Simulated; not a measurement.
Trial structure: O(CH3)2, start shape: bent 90.

```xyz
9

O      0.0000     0.0000    -1.0444
C      0.9820     0.0000    -0.0624
H      0.5127     0.0000     0.9214
H      1.6025    -0.8898    -0.1684
H      1.6025     0.8898    -0.1684
C     -0.9820     0.0000    -0.0624
H     -1.9658     0.0000    -0.5317
H     -0.8760    -0.8898     0.5581
H     -0.8760     0.8898     0.5581
```
Charge 0, spin multiplicity 1.

Calculation: PBE/def2-TZVP, restricted.

After 7 energy evaluations the energy has fallen by 30.1 kcal/mol and the intended bonds are there, in a shape that is bent, 114°. The end point (Cs): first-order saddle, 233i cm⁻¹. The lowest imaginary mode moves mainly H4, H5, H3. The symmetry of the start probably held the run here.
Followed downhill from there, the structure relaxes by a further 2.57 kcal/mol and now the bonds are those of the previous point, in a shape that is bent, 112° (now against before: another conformation, C–O–C–H torsions 61/180° against 0/61/120/180°). The end point (C2v): minimum.

Final geometry:
```xyz
9

O     -0.0105    -0.3104    -0.7772
C      1.1673    -0.0873    -0.0247
H      1.1644    -0.6666     0.9196
H      2.0158    -0.4125    -0.6407
H      1.2941     0.9842     0.2269
C     -1.1685     0.0800    -0.0631
H     -2.0340    -0.1211    -0.7077
H     -1.2798    -0.4927     0.8788
H     -1.1490     1.1588     0.1880
```

Bonds are judged by distance (1.2 times the sum of covalent radii, 1.32 for bridging hydrogen, 1.5 where pieces are held stiffly; atoms across a flat four-ring of two O, N, S or halogen bridges, and doubly bridged s-block atoms, are not joined).
